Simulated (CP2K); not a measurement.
# C3H4O (methylketene): PM6, part 2 of 2

CP2K 2026.2. The steps go on from the part before.

**3. The doublet cation**

Contents of molecule.xyz:

```xyz
8

C     -0.527260     0.797080    -0.183660
C     -0.086970    -0.563690     0.274760
C      1.122630    -1.027770     0.097370
O      2.196540    -1.437400    -0.061070
H     -1.351730     0.723880    -0.897750
H     -0.866500     1.405090     0.659100
H      0.287360     1.332930    -0.671970
H     -0.774070    -1.230150     0.783200
```

Contents of run.inp:

```
&GLOBAL
   PROJECT_NAME run
   RUN_TYPE ENERGY
   PRINT_LEVEL MEDIUM
&END GLOBAL

&FORCE_EVAL
   METHOD QS
   &DFT
      CHARGE 1
      MULTIPLICITY 2
      UKS T
      &QS
         METHOD PM6
         EPS_DEFAULT 1.0E-10
         &SE
            &COULOMB
               CUTOFF [angstrom] 50
               RC_RANGE [angstrom] 0
            &END COULOMB
            &EXCHANGE
               CUTOFF [angstrom] 50
               RC_RANGE [angstrom] 0
            &END EXCHANGE
         &END SE
      &END QS
      ! isolated system
      &POISSON
         PERIODIC NONE
         POISSON_SOLVER ANALYTIC
      &END POISSON
      &SCF
         SCF_GUESS ATOMIC
         EPS_SCF 1.0E-06
         MAX_SCF 100
         ADDED_MOS 2
         &DIAGONALIZATION
            ALGORITHM STANDARD
         &END DIAGONALIZATION
         &MIXING
            METHOD DIRECT_P_MIXING
            ALPHA 0.4
         &END MIXING
      &END SCF
      ! extra output
      &PRINT
         &MOMENTS
            PERIODIC F
            REFERENCE COM
            MAX_MOMENT 1
         &END MOMENTS
         &MO ON
            ENERGIES T
            OCCUPATION_NUMBERS T
            NDIGITS 6
            &EACH
               QS_SCF 0
            &END EACH
            ADD_LAST NUMERIC
         &END MO
         &HIRSHFELD OFF
         &END HIRSHFELD
      &END PRINT
   &END DFT
   ! structure
   &SUBSYS
      ! vacuum box
      &CELL
         ABC 13.5 12.8 11.7
         PERIODIC NONE
      &END CELL
      &TOPOLOGY
         COORD_FILE_NAME molecule.xyz
         COORD_FILE_FORMAT XYZ
         &CENTER_COORDINATES
         &END CENTER_COORDINATES
      &END TOPOLOGY
   &END SUBSYS
&END FORCE_EVAL
```

Launch:

```bash
$ OMP_NUM_THREADS=1 cp2k.psmp -i run.inp > run.out 2>&1
```

Standard output:

```text
CP2K| version string:                                       CP2K version 2026.2
 CP2K| Input file name                                                   run.inp

 GLOBAL| Basis set file name                                           BASIS_SET
 GLOBAL| Potential file name                                           POTENTIAL
 GLOBAL| Coordinate file name                                       molecule.xyz
 GLOBAL| Method name                                                        CP2K
 GLOBAL| Project name                                                        run
 GLOBAL| Run type                                                         ENERGY
 GLOBAL| FFT library                                                       FFTW3
 GLOBAL| Diagonalization library                                       ScaLAPACK
 GLOBAL| Global print level                                               MEDIUM
 GLOBAL| Total number of message passing processes                             1
 GLOBAL| Number of threads for this process                                    1
 GLOBAL| CPU model name                                                  UNKNOWN

 CELL| Volume [angstrom^3]:                                          2021.760000
 CELL| Vector a [angstrom]:      13.500     0.000     0.000   |a| =    13.500000
 CELL| Vector b [angstrom]:       0.000    12.800     0.000   |b| =    12.800000
 CELL| Vector c [angstrom]:       0.000     0.000    11.700   |c| =    11.700000
 CELL| Angle (b,c), alpha [degree]:                                    90.000000
 CELL| Angle (a,c), beta  [degree]:                                    90.000000
 CELL| Angle (a,b), gamma [degree]:                                    90.000000
 CELL| Numerically orthorhombic:                                             YES
 CELL| Periodicity                                                          NONE

 GENERATE|  Preliminary Number of Bonds generated:                             0
 GENERATE|  Achieved consistency in connectivity generation.

                                   2008 - 2015

 SEMIEMPIRICAL|                             Coulomb Integral cutoff/taper values
 SEMIEMPIRICAL| Cutoff [a.u.]                                             94.486
 SEMIEMPIRICAL| Taper  [a.u.]                                             94.486
 SEMIEMPIRICAL| Range  [a.u.]                                              0.000

 SEMIEMPIRICAL|                            Exchange Integral cutoff/taper values
 SEMIEMPIRICAL| Cutoff [a.u.]                                             94.486
 SEMIEMPIRICAL| Taper  [a.u.]                                             94.486
 SEMIEMPIRICAL| Range  [a.u.]                                              0.000

 ATOMIC KIND INFORMATION

  1. Atomic kind: C                                     Number of atoms:       3

     Orbital Basis Set                                             Carbon_STO-6G

       Number of orbital shell sets:                                           2
       Number of orbital shells:                                               2
       Number of primitive Cartesian functions:                               12
       Number of Cartesian basis functions:                                    4
       Number of spherical basis functions:                                    4
       Norm type:                                                              2

     AE Potential information for                                         Carbon
       Gaussian exponent of the core charge distribution:               3.373250
       Electronic configuration (s p d ...):                       2   2   0   0

  2. Atomic kind: O                                     Number of atoms:       1

     Orbital Basis Set                                             Oxygen_STO-6G

       Number of orbital shell sets:                                           2
       Number of orbital shells:                                               2
       Number of primitive Cartesian functions:                               12
       Number of Cartesian basis functions:                                    4
       Number of spherical basis functions:                                    4
       Norm type:                                                              2

     AE Potential information for                                         Oxygen
       Gaussian exponent of the core charge distribution:               3.753049
       Electronic configuration (s p d ...):                       2   4   0   0

  3. Atomic kind: H                                     Number of atoms:       4

     Orbital Basis Set                                           Hydrogen_STO-6G

       Number of orbital shell sets:                                           1
       Number of orbital shells:                                               1
       Number of primitive Cartesian functions:                                6
       Number of Cartesian basis functions:                                    1
       Number of spherical basis functions:                                    1
       Norm type:                                                              2

     AE Potential information for                                       Hydrogen
       Gaussian exponent of the core charge distribution:              12.500000
       Electronic configuration (s p d ...):                       1   0   0   0

 MOLECULE KIND INFORMATION

 All atoms are their own molecule, skipping detailed information

 TOTAL NUMBERS AND MAXIMUM NUMBERS

  Total number of            - Atomic kinds:                                   3
                             - Atoms:                                          8
                             - Shell sets:                                    12
                             - Shells:                                        12
                             - Primitive Cartesian functions:                 72
                             - Cartesian basis functions:                     20
                             - Spherical basis functions:                     20

  Maximum angular momentum of the orbital basis functions:                     1

 MODULE QUICKSTEP: ATOMIC COORDINATES IN ANGSTROM

   Atom Kind Element         X             Y             Z       Z(eff)     Mass
      1    1 C     6      5.800335      7.213235      5.723615   4.0000  12.0107
      2    1 C     6      6.240625      5.852465      6.182035   4.0000  12.0107
      3    1 C     6      7.450225      5.388385      6.004645   4.0000  12.0107
      4    2 O     8      8.524135      4.978755      5.846205   6.0000  15.9994
      5    3 H     1      4.975865      7.140035      5.009525   1.0000   1.0079
      6    3 H     1      5.461095      7.821245      6.566375   1.0000   1.0079
      7    3 H     1      6.614955      7.749085      5.235305   1.0000   1.0079
      8    3 H     1      5.553525      5.186005      6.690475   1.0000   1.0079

 SCF PARAMETERS         Density guess:                                    ATOMIC
                        --------------------------------------------------------
                        max_scf:                                             100
                        max_scf_history:                                       0
                        max_diis:                                              4
                        --------------------------------------------------------
                        eps_scf:                                        1.00E-06
                        eps_scf_history:                                0.00E+00
                        eps_diis:                                       1.00E-01
                        eps_eigval:                                     1.00E-05
                        --------------------------------------------------------
                        level_shift [a.u.]:                             0.000000
                        added MOs                                         2    2
                        --------------------------------------------------------
                        Mixing method:                           DIRECT_P_MIXING
                        --------------------------------------------------------
                        No outer SCF

 PW_GRID| Information for grid number                                          1
 PW_GRID| Cutoff [a.u.]                                                      1.0
 PW_GRID| spherical cutoff:                                                   NO
 PW_GRID|   Bounds   1             -6       5                Points:          12
 PW_GRID|   Bounds   2             -6       5                Points:          12
 PW_GRID|   Bounds   3             -4       4                Points:           9
 PW_GRID| Volume element (a.u.^3)   10.53         Volume (a.u.^3)     13643.5129
 PW_GRID| Grid span                                                    FULLSPACE

 POISSON| Solver                                                        ANALYTIC
 POISSON| Periodicity                                                       NONE

 Extrapolation method: initial_guess

 Spin 1

 Number of electrons:                                                         11
 Number of occupied orbitals:                                                 11
 Number of molecular orbitals:                                                13

 Spin 2

 Number of electrons:                                                         10
 Number of occupied orbitals:                                                 10
 Number of molecular orbitals:                                                12

 Number of orbital functions:                                                 20
 Number of independent orbital functions:                                     20

 SCF WAVEFUNCTION OPTIMIZATION

  Step     Update method      Time    Convergence         Total energy    Change
  ------------------------------------------------------------------------------
     1 P_Mix/Diag. 0.40E+00    0.0     0.37240649       -19.7479762167 -1.97E+01
     2 P_Mix/Diag. 0.40E+00    0.0     0.26219637       -21.7598373840 -2.01E+00
     3 P_Mix/Diag. 0.40E+00    0.0     0.17940444       -23.2328784044 -1.47E+00
     4 P_Mix/Diag. 0.40E+00    0.0     0.11895993       -24.2186039950 -9.86E-01
     5 P_Mix/Diag. 0.40E+00    0.0     0.07811079       -24.8489944482 -6.30E-01
     6 DIIS/Diag.  0.65E-02    0.0     0.08915133       -25.2423117635 -3.93E-01
     7 DIIS/Diag.  0.28E-02    0.0     0.01072029       -25.8595157747 -6.17E-01
     8 DIIS/Diag.  0.58E-02    0.0     0.01381501       -25.8589347169  5.81E-04
     9 DIIS/Diag.  0.38E-02    0.0     0.01628783       -25.8594928096 -5.58E-04
    10 DIIS/Diag.  0.12E-02    0.0     0.00226808       -25.8598190356 -3.26E-04
    11 DIIS/Diag.  0.64E-03    0.0     0.00158805       -25.8598441982 -2.52E-05
    12 DIIS/Diag.  0.50E-03    0.0     0.00491154       -25.8598560946 -1.19E-05
    13 DIIS/Diag.  0.72E-04    0.0     0.00046008       -25.8598701902 -1.41E-05
    14 DIIS/Diag.  0.47E-04    0.0     0.00026944       -25.8598704578 -2.68E-07
    15 DIIS/Diag.  0.18E-04    0.0     0.00008227       -25.8598705413 -8.35E-08
    16 DIIS/Diag.  0.55E-05    0.0     0.00003179       -25.8598705492 -7.87E-09
    17 DIIS/Diag.  0.25E-05    0.0     0.00001963       -25.8598705501 -9.58E-10
    18 DIIS/Diag.  0.18E-05    0.0     0.00000928       -25.8598705504 -2.93E-10
    19 DIIS/Diag.  0.10E-05    0.0     0.00000396       -25.8598705505 -7.94E-11
    20 DIIS/Diag.  0.58E-06    0.0     0.00000201       -25.8598705505 -2.49E-11
    21 DIIS/Diag.  0.36E-06    0.0     0.00000285       -25.8598705505 -8.01E-12
    22 DIIS/Diag.  0.13E-06    0.0     0.00000032       -25.8598705505 -6.08E-12

  *** SCF run converged in    22 steps ***

  Core-core repulsion energy [eV]:                           1279.03737791438039
  Core Hamiltonian energy [eV]:                             -1114.71600075869401
  Two-electron integral energy [eV]:                        -1736.00848237497325
  Electronic energy [eV]:                                   -1982.72024194618052

  Total energy [eV]:                                         -703.68286403180025

  Atomic reference energy [eV]:                               711.57141155906982
  Heat of formation [kcal/mol]:                               181.91424198983998

 MO| ALPHA EIGENVALUES AND OCCUPATION NUMBERS
 MO|
 MO|  Index      Eigenvalue [a.u.]        Eigenvalue [eV]             Occupation
 MO|      1              -1.558953             -42.421258               1.000000
 MO|      2              -1.309906             -35.644367               1.000000
 MO|      3              -1.132318             -30.811939               1.000000
 MO|      4              -0.963320             -26.213284               1.000000
 MO|      5              -0.872292             -23.736286               1.000000
 MO|      6              -0.870384             -23.684345               1.000000
 MO|      7              -0.822961             -22.393909               1.000000
 MO|      8              -0.748901             -20.378633               1.000000
 MO|      9              -0.742032             -20.191728               1.000000
 MO|     10              -0.695078             -18.914041               1.000000
 MO|     11              -0.617679             -16.807893               1.000000
 MO|     12              -0.254864              -6.935195               0.000000
 MO|     13              -0.236089              -6.424309               0.000000
 MO| Sum:                                                              11.000000
 MO| E(Fermi):           -0.617679 a.u.        -16.807893 eV
 MO| Band gap:            0.362815 a.u.          9.872698 eV

 MO| BETA EIGENVALUES AND OCCUPATION NUMBERS
 MO|
 MO|  Index      Eigenvalue [a.u.]        Eigenvalue [eV]             Occupation
 MO|      1              -1.514393             -41.208718               1.000000
 MO|      2              -1.299734             -35.367550               1.000000
 MO|      3              -1.124556             -30.600733               1.000000
 MO|      4              -0.944467             -25.700255               1.000000
 MO|      5              -0.856428             -23.304585               1.000000
 MO|      6              -0.820277             -22.320870               1.000000
 MO|      7              -0.807705             -21.978773               1.000000
 MO|      8              -0.736114             -20.030672               1.000000
 MO|      9              -0.717586             -19.526495               1.000000
 MO|     10              -0.692701             -18.849346               1.000000
 MO|     11              -0.310042              -8.436665               0.000000
 MO|     12              -0.249116              -6.778799               0.000000
 MO| Sum:                                                              10.000000
 MO| E(Fermi):           -0.692701 a.u.        -18.849346 eV
 MO| Band gap:            0.382659 a.u.         10.412681 eV

 POPULATION ANALYSIS

 # Atom  Element  Kind  Atomic population (alpha,beta)   Net charge  Spin moment
      1     C        1           2.210918     2.222723    -0.433642    -0.011805
      2     C        1           2.380563     1.666318    -0.046881     0.714245
      3     C        1           1.712932     1.844270     0.442799    -0.131338
      4     O        2           3.133770     2.738185     0.128045     0.395586
      5     H        3           0.396666     0.367968     0.235366     0.028698
      6     H        3           0.396614     0.368089     0.235297     0.028525
      7     H        3           0.402298     0.401634     0.196067     0.000664
      8     H        3           0.366238     0.390812     0.242949    -0.024574
 # Total charge and spin        11.000000    10.000000     1.000000

 SE_DIPOLE| Dipole type                                             non-periodic
 SE_DIPOLE| Moment [a.u.]           0.37767107       0.07650505      -0.15209814
 SE_DIPOLE| Moment [Debye]          0.95994401       0.19445641      -0.38659487
 SE_DIPOLE| Derivative [a.u.]       0.00000000       0.00000000       0.00000000

 ENERGY| Total FORCE_EVAL ( QS ) energy [hartree]            -25.859870550547370

 MEMORY| Estimated peak process memory [MiB]                                 138

 -------------------------------------------------------------------------------
 ----                             MULTIGRID INFO                            ----
 -------------------------------------------------------------------------------
 total grid count     :           930              cutoff [a.u.]            1.00

 -------------------------------------------------------------------------------
 -                                                                             -
 -                                T I M I N G                                  -
 -                                                                             -
 -------------------------------------------------------------------------------
 SUBROUTINE                       CALLS  ASD         SELF TIME        TOTAL TIME
                                MAXIMUM       AVERAGE  MAXIMUM  AVERAGE  MAXIMUM
 CP2K                                 1  1.0    0.003    0.003    0.066    0.066
 qs_energies                          1  2.0    0.000    0.000    0.058    0.058
 scf_env_do_scf                       1  3.0    0.000    0.000    0.056    0.056
 scf_env_do_scf_inner_loop           22  4.0    0.001    0.001    0.056    0.056
 qs_scf_new_mos                      22  5.0    0.000    0.000    0.041    0.041
 calculate_dm_sparse                 44  6.0    0.000    0.000    0.026    0.026
 cp_dbcsr_plus_fm_fm_t               44  7.0    0.000    0.000    0.026    0.026
 dbcsr_multiply_generic              44  8.0    0.001    0.001    0.020    0.020
 qs_ks_update_qs_env                 22  5.0    0.000    0.000    0.011    0.011
 rebuild_ks_matrix                   22  6.0    0.000    0.000    0.010    0.010
 build_se_fock_matrix                22  7.0    0.000    0.000    0.010    0.010
 make_m2s                            88  9.0    0.001    0.001    0.010    0.010
 build_fock_matrix_coulomb           22  8.0    0.002    0.002    0.008    0.008
 dbcsr_finalize                     767 10.2    0.002    0.002    0.006    0.006
 dbcsr_complete_redistribute        132  8.3    0.003    0.003    0.006    0.006
 -------------------------------------------------------------------------------

 -------------------------------------------------------------------------------
```

Wall time 0.33 s (1 thread of Arm Neoverse V1, shared host).

**4. Results**

The summary covers parts 1 to 2.

Level: PM6.

| quantity | value |
| --- | --- |
| singlet C3H4O: total energy | -26.18441 Eh |
| singlet C3H4O: dipole moment | 1.19 D |
| singlet C3H4O: HOMO energy | -9.26 eV |
| singlet C3H4O: LUMO energy | 0.10 eV |
| singlet C3H4O: HOMO–LUMO gap | 9.35 eV |
| singlet C3H4O: heat of formation | -21.7 kcal/mol |
| doublet cation: total energy | -25.85987 Eh |
| doublet cation: HOMO energy (highest over α and β) | -16.81 eV |
| doublet cation: LUMO energy (lowest over α and β) | -8.44 eV |
| doublet cation: heat of formation | 181.9 kcal/mol |
| vertical ionisation energy (to the doublet cation) | 8.831 eV |

Removing an electron at fixed nuclei costs 8.83 eV (204 kcal/mol).
